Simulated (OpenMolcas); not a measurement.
**UB3PW91/aug-pc-1 (Cholesky decomposition, C-PCM acetonitrile) run of C3H4 (SMILES [CH]C=C)**

Aim: the vertical ionisation energy of C3H4 at UB3PW91/aug-pc-1 (Cholesky decomposition, C-PCM acetonitrile), from 2 runs. 

Program for the calculation: OpenMolcas 26.06.

1 further run of the same task is left out (set aside as unsound or not needed).

## (1) The system as given

C3H4 has 7 atoms, charge 0, and is taken as a triplet. SMILES: `[CH]C=C`. Geometry: relaxed at GFN2-xTB.

Bond lengths: C1–C2 1.341 Å, C2–C3 1.378 Å, C1–H4 1.066 Å, C2–H5 1.098 Å, C3–H6 1.075 Å, C3–H7 1.074 Å. Angles: C1–C2–C3 126.6°, C1–C2–H5 117.3°, C3–C2–H5 116.0°, C2–C1–H4 136.0°, C2–C3–H6 120.8°, C2–C3–H7 121.3°, H6–C3–H7 117.9°.

## (2) Energy and one-electron properties at UB3PW91/aug-pc-1 (Cholesky decomposition, C-PCM acetonitrile)

Contents of run.inp:

```
* C3H4 Kohn-Sham DFT
>>> EXPORT MOLCAS_PRINT=2
&GATEWAY
COORD
7
angstrom
C       -1.408180      -0.048670      -0.096440
C       -0.091570      -0.004980      -0.345170
C        0.921450       0.032630       0.588920
H       -2.298100      -0.076470      -0.681850
H        0.223030       0.000440      -1.397450
H        0.700440       0.032550       1.640460
H        1.952930       0.064500       0.291520
BASIS = aug-pc-1
GROUP = NoSym
RF-INPUT
PCM-Model
Solvent=acetonitrile
Conductor
End of RF-Input
&SEWARD
MEDIUM
&SCF
UHF
SPIN = 3
KSDFT = HYB_GGA_XC_B3PW91
PRORBITALS = 1
```

Command:

```bash
$ export MOLCAS_MEM=1860
$ pymolcas run.inp > run.log
```

Log:

```text
--- Start Module: gateway ---
[...]
--- Stop Module: gateway /rc=_RC_ALL_IS_WELL_ ---
--- Start Module: seward ---
[...]
      Basis functions          105
--- Stop Module: seward /rc=_RC_ALL_IS_WELL_ ---
[...]
--- Start Module: scf ---
[...]
       Convergence after  16 Iterations
[...]
::    Total KS-DFT energy                            -116.5185677737
[...]
      Total spin, S                                     1.0138644505
[...]
      Total electronic charge=   22.000000
      Total            charge=   -0.000000
[...]
      Dipole Moment (debye):
      Origin of the operator (angstrom)=   -0.1588   -0.0058    0.0404
                   X=  3.0014E-01               Y=  1.1678E-02               Z= -8.7116E-01           Total=  9.2149E-01
      Quadrupole Moment (debye*angstrom):
[...]
--- Stop Module: scf /rc=_RC_ALL_IS_WELL_ ---
[...]
```

Wall time 30 s (1 thread of Intel Xeon Platinum 8488C (Sapphire Rapids), shared host); peak memory 0.23 GiB.

Atomic charges (e):

```csv
atom,Mulliken
C1,-0.255
C2,-0.468
C3,-0.266
H4,+0.233
H5,+0.299
H6,+0.253
H7,+0.202
```

## (3) The doublet cation

run.inp: that of step 2 with these lines changed.

```diff
@@ -1,5 +1,4 @@
 * C3H4 Kohn-Sham DFT
->>> EXPORT MOLCAS_PRINT=2
 &GATEWAY
-COORD
+Coord
 7
@@ -13,5 +12,5 @@
 H        1.952930       0.064500       0.291520
-BASIS = aug-pc-1
-GROUP = NoSym
-RF-INPUT
+Basis=aug-pc-1
+Group=NoSym
+RF-Input
 PCM-Model
@@ -21,7 +20,8 @@
 &SEWARD
-MEDIUM
+Medium
 &SCF
 UHF
-SPIN = 3
-KSDFT = HYB_GGA_XC_B3PW91
-PRORBITALS = 1
+Charge=1
+Spin=2
+KSDFT=HYB_GGA_XC_B3PW91
+PrOrbitals=1
```

Command:

```bash
$ export MOLCAS_MEM=1860
$ pymolcas run.inp > run.log
```

Log:

```text
--- Start Module: gateway ---
[...]
--- Stop Module: gateway /rc=_RC_ALL_IS_WELL_ ---
--- Start Module: seward ---
[...]
      Basis functions          105
--- Stop Module: seward /rc=_RC_ALL_IS_WELL_ ---
[...]
--- Start Module: scf ---
[...]
       Convergence after  20 Iterations
[...]
::    Total KS-DFT energy                            -116.2952153543
[...]
      Total spin, S                                     0.5144581946
[...]
      Dipole Moment (debye):
      Origin of the operator (angstrom)=   -0.1588   -0.0058    0.0404
                   X=  3.4346E-01               Y=  1.3719E-02               Z= -3.6105E-01           Total=  4.9851E-01
      Center of Charge (angstrom)
[...]
--- Stop Module: scf /rc=_RC_ALL_IS_WELL_ ---
[...]
```

Wall time 29 s (1 thread of Intel Xeon Platinum 8488C (Sapphire Rapids), shared host); peak memory 0.23 GiB.

Atomic charges (e):

```csv
atom,Mulliken
C1,+0.076
C2,-0.564
C3,+0.000
H4,+0.348
H5,+0.412
H6,+0.403
H7,+0.325
```

## (4) Summary of results

Level: UB3PW91/aug-pc-1 (Cholesky decomposition, C-PCM acetonitrile).

```
                                          quantity          value
                        triplet C3H4: total energy  -116.51857 Eh
                       triplet C3H4: dipole moment         0.92 D
  triplet C3H4: HOMO energy (highest over α and β)       -5.91 eV
   triplet C3H4: LUMO energy (lowest over α and β)       -2.20 eV
                                triplet C3H4: ⟨S²⟩          2.042
                      doublet cation: total energy  -116.29522 Eh
doublet cation: HOMO energy (highest over α and β)       -9.48 eV
 doublet cation: LUMO energy (lowest over α and β)       -6.19 eV
                              doublet cation: ⟨S²⟩          0.779
vertical ionisation energy (to the doublet cation)       6.078 eV
```

Removing an electron at fixed nuclei costs 6.08 eV (586 kJ/mol). The continuum is in equilibrium with both charges, so this lies below a true vertical value in solution, where the slow polarisation stays frozen.
